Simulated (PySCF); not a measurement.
Computed with B3LYP-D3(BJ)/def2-TZVP (PySCF). All species are isolated molecules in the gas phase. B3LYP has the VWN-RPA correlation part, as in Gaussian. Delta-SCF ions had no search for a lower state. Excitations are Tamm–Dancoff values on a coarser integration grid. The basis has no diffuse functions, so Rydberg states are missing or too high.

Reference species (SMILES): `CC1(C)C=C1` (neutral, multiplicity 1).

```
Quantity                                 Result
--------------------------------------  -------
S1 excitation (TDA)                     5.91 eV
vertical ionisation energy (Delta-SCF)  9.32 eV
HOMO–LUMO gap                           6.87 eV
```

Changed species: `[C@H]12C[C@@]2(C1)C`.

Question: Predict the effect on the S1 excitation (TDA), vertical ionisation energy (Delta-SCF) and HOMO–LUMO gap.

Answer: the S1 excitation (TDA) increases by 0.80 eV, to 6.71 eV; the vertical ionisation energy (Delta-SCF) drops by 0.50 eV, to 8.82 eV; the HOMO–LUMO gap increases by 0.80 eV, to 7.67 eV.
